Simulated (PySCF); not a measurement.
# BNH4 (SMILES BN) at 3 levels

Aim: a comparison of 3 runs (wB97X-V/STO-6G, CCSDT(Q)/STO-6G, CISD/STO-6G) of BNH4. The job is set up through a Python script.

The calculation is run with PySCF 2.14.0.

2 further runs of the same task are left out: 2 set aside as unsound or not needed.

## 1. The system as given

BNH4: 6 atoms, total charge 0, spin state singlet. As SMILES, `BN`. The B1–H3 distance was set to 1.796 Å, away from the relaxed value. At this shape a bond of the SMILES string is far longer than usual.

Bond lengths: B1–N2 1.385 Å, B1–H4 1.197 Å, N2–H5 1.006 Å, N2–H6 1.006 Å. Angles: B1–N2–H5 123.2°, B1–N2–H6 123.2°, N2–B1–H4 119.0°, H5–N2–H6 113.5°. A long bond or contact: B1–H3 1.796 Å.

## 2. The energy at wB97X-V/STO-6G (run 1)

mol.xyz reads:

```xyz
6
BH4N
B     -0.305201    -0.335398    -0.482153
N     -0.030901     1.021602    -0.445753
H      0.225800    -1.368000     0.887500
H     -0.889001    -0.784498    -1.425753
H     -0.298601     1.657902    -1.177353
H      0.454999     1.465602     0.314747
```

job.py reads:

```python
from pyscf import gto, dft

mol = gto.M(
    atom='mol.xyz',
    verbose=4,
    max_memory=1860,
    basis='sto-6g',
)

myscf = dft.RKS(mol)
myscf.xc = 'wb97x-v'
myscf.nlcgrids.level = 1
myscf.conv_tol = 1e-10
myscf.grids.level = 5
myscf.kernel()
if not myscf.converged:
    myscf = myscf.newton().run(myscf.mo_coeff, myscf.mo_occ)

e_final = myscf.e_tot
print('E(%s) = %.9f' % ('WB97X-V', e_final))
```

Run with:

```console
$ OMP_NUM_THREADS=1 python job.py
```

What it wrote:

```text
PySCF version 2.14.0

[... 83 lines left out ...]
converged SCF energy = -81.6581276834593
E(WB97X-V) = -81.658127683
```

It took 17 s on 1 thread of Arm Neoverse V2, shared host; peak memory 0.18 GiB.

## 3. A single-point energy at CCSDT(Q)/STO-6G (run 2)

input.py reads:

```python
from pyscf import gto, cc

mol = gto.Mole()
mol.atom = '''
B     -0.305201    -0.335398    -0.482153
N     -0.030901     1.021602    -0.445753
H      0.225800    -1.368000     0.887500
H     -0.889001    -0.784498    -1.425753
H     -0.298601     1.657902    -1.177353
H      0.454999     1.465602     0.314747
'''
mol.max_memory = 1860
mol.verbose = 3
mol.basis = 'sto-6g'
mol.spin = 0
mol.build()

mf = mol.RHF()
mf.conv_tol = 1e-10
mf.kernel()
if not mf.converged:
    mf = mf.newton().run(mf.mo_coeff, mf.mo_occ)

mycc = cc.CCSDT(mf, frozen=2)
mycc.kernel()
e_bracket, e_q = mycc.ccsdt_q()
etot = mycc.e_tot + e_q
print('E = %.10f Eh' % etot)
```

Run with:

```console
$ OMP_NUM_THREADS=1 python input.py
```

What it wrote:

```text
converged SCF energy = -81.1250784045868
_make_eris_incore_RCCSDT

WARN: A large `blksize` is being used, which may cause large memory consumption
      for storing contraction intermediates. If memory is sufficient, consider using
      `pyscf.cc.rccsdt_highm.RCCSDT` instead.

WARN: A large `blksize_oovv` is being used, which may cause large memory consumption
      for storing contraction intermediates. If memory is sufficient, consider using
      `pyscf.cc.rccsdt_highm.RCCSDT` instead.

WARN: A large `blksize_oooo` is being used, which may cause large memory consumption
      for storing contraction intermediates. If memory is sufficient, consider using
      `pyscf.cc.rccsdt_highm.RCCSDT` instead.

RCCSDT converged
E(RCCSDT) = -81.27955871775954   E_corr = -0.1544803131727422
E_corr(same-spin) = -0.0113979861292692
E_corr(oppo-spin) = -0.143082327043473
_make_eris_incore_RCCSDT
E = -81.2793407343 Eh
```

Wall time 1.1 s (1 thread of Arm Neoverse V2, shared host); peak memory 0.12 GiB.

## 4. The energy at CISD/STO-6G (run 3)

job.py reads:

```python
from pyscf import gto, scf, ci

system = gto.M(
    atom='''
B       -0.305201      -0.335398      -0.482153
N       -0.030901       1.021602      -0.445753
H        0.225800      -1.368000       0.887500
H       -0.889001      -0.784498      -1.425753
H       -0.298601       1.657902      -1.177353
H        0.454999       1.465602       0.314747
''',
    max_memory=1860,
    basis='sto-6g',
    verbose=3,
    spin=0,
)

myscf = scf.RHF(system)
myscf.conv_tol = 1e-10
myscf.kernel()
if not myscf.converged:
    myscf = myscf.newton().run(myscf.mo_coeff, myscf.mo_occ)

cisd = ci.CISD(myscf, frozen=2)
cisd.kernel()
energy = cisd.e_tot
print('Final energy', energy)
```

Run with:

```console
$ OMP_NUM_THREADS=1 python job.py
```

What it wrote:

```text
converged SCF energy = -81.1250784045868
E(RCISD) = -81.26513057027466  E_corr = -0.1400521656878557
Final energy -81.26513057027466
```

Wall time 0.58 s (1 thread of Arm Neoverse V2, shared host); peak memory 0.1 GiB.

## 5. All runs side by side

```tsv
run	level	integration grid	nlc grid	energy (Eh)	dipole moment (D) of the reference	HOMO energy (eV)	LUMO energy (eV)	wall time
1	wB97X-V/STO-6G	5	1	-81.658128	2.51	-7.91	6.43	17 s
2	CCSDT(Q)/STO-6G	–	–	-81.279341	2.16	-8.44	8.80	1.1 s
3	CISD/STO-6G	–	–	-81.265131	2.16	-8.44	8.80	0.58 s
```

## 6. Summary of results

| quantity | value |
| --- | --- |
| run 3: total energy | -81.26513 Eh |
| run 3: dipole moment (Hartree–Fock density) | 2.16 D |
| run 3: HOMO energy (Hartree–Fock orbitals) | -8.44 eV |
| run 3: LUMO energy (Hartree–Fock orbitals) | 8.80 eV |
| run 3: HOMO–LUMO gap (Hartree–Fock orbitals) | 17.24 eV |
| run 3: correlation energy (2 core orbitals frozen) | -140.1 mEh |

In runs 1, 2, 3 the basis is minimal, so the values are rough. All runs together took 18 s, the longest 17 s.
